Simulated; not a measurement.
Ideal-gas functions of `F[C-](F)F` at 298.15 K and 1 bar, from a frequency run at PBE0-D4/def2-TZVPD.

Molar mass 69.01 g/mol, point group C3v (symmetry number 3), electronic degeneracy 1, moments of inertia 49.307, 49.313, 89.929 u Å². Harmonic wavenumbers (cm⁻¹, unscaled): 458, 458, 626, 797, 797, 980.

Use S(trans) = R[1.5 ln M + 2.5 ln T − 1.1517]; rotational temperatures θ = 24.2544 K / I; S(rot) = R[ln(√π/σ · √(T³/θAθBθC)) + 1.5]; for each mode x = 1.438777 ν̃/T, S = R[x/(eˣ − 1) − ln(1 − e⁻ˣ)] and H = RT x/(eˣ − 1); 1 cm⁻¹ = 0.0119627 kJ/mol; R = 8.31446 J/(mol·K).

By hand: the entropy, in J/(mol·K).

Translation 161.7. Rotation: θ = 0.4919, 0.4918, 0.2697 K, giving 90.5. Vibration, mode by mode: 3.23, 3.23, 1.70, 0.88, 0.88, 0.42, in all 10.3. Electronic 0.0. Sum 262.5 J/(mol·K).

By hand: H − E and G − E in kJ/mol, counted from the electronic energy.

Zero-point energy ½ × 4116 × 0.0119627 = 24.6; thermal vibration 2.3; translation, rotation and pV give 4 RT = 9.9. H − E = 36.8 kJ/mol, and G − E = 36.8 − 298.15 × 262.5/1000 = -41.5 kJ/mol.

Vibration gives 4 % of the entropy.

Wall-clock times of runs on this molecule (4 atoms): PBE0-D4/def2-TZVPD relaxation, 9.5 s; PBE0-D4/def2-TZVPD vibrational analysis, 35 s. They ran on 2 threads (processor not recorded). The program was a development build.
